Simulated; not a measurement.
Job for the program: R-r2SCAN/def2-TZVPPD on C3H6O (SMILES CC(C)=O). Files ending in .json are basis or fitting sets from the Basis Set Exchange.

Input:
```yaml
crystal:
  periodic: [false, false, false]
  atoms:
    - {symbol: C, position_ang: [0.31886774, 1.27053332, 3.54200939]}
    - {symbol: C, position_ang: [0.15799575, -0.21876504, 3.71036387]}
    - {symbol: C, position_ang: [0.51551832, -0.79577064, 5.05719543]}
    - {symbol: O, position_ang: [-0.24580143, -0.93181672, 2.81311604]}
    - {symbol: H, position_ang: [1.26383674, 1.60760669, 3.97264691]}
    - {symbol: H, position_ang: [0.25121249, 1.55384947, 2.49420682]}
    - {symbol: H, position_ang: [-0.47913419, 1.77138903, 4.09851256]}
    - {symbol: H, position_ang: [0.21181326, -1.83816141, 5.11534317]}
    - {symbol: H, position_ang: [1.59701468, -0.72412217, 5.20290613]}
    - {symbol: H, position_ang: [0.04952004, -0.21947195, 5.85938163]}
basis:
  gaussian:
    orbitals: def2-TZVPPD.json
hamiltonian:
  xc: {name: r2SCAN}
scf: {lower_state_search: off}
```

The head of its log:

```
WARN dft: RAYON_NUM_THREADS=2 ignored (pool sized by the plan → 2); use --threads N
Functional definition: r2SCAN
these checks for a lower state are left out or cut short: stability, starts, cluster_reference, orbital_swaps, neighbouring_geometries, increment
integrals: 0.14 GiB planned
1060 factors; their error is unknown
mean field: 1.30 GiB planned
mean field evaluation 1: about -5244.6877 eV, gradient 7.1e1 eV
mean field evaluation 2: about -5235.7881 eV, gradient 9.3e1 eV
```

**Question.** What total energy does the run end on?

**Answer.** -193.1215 hartree.
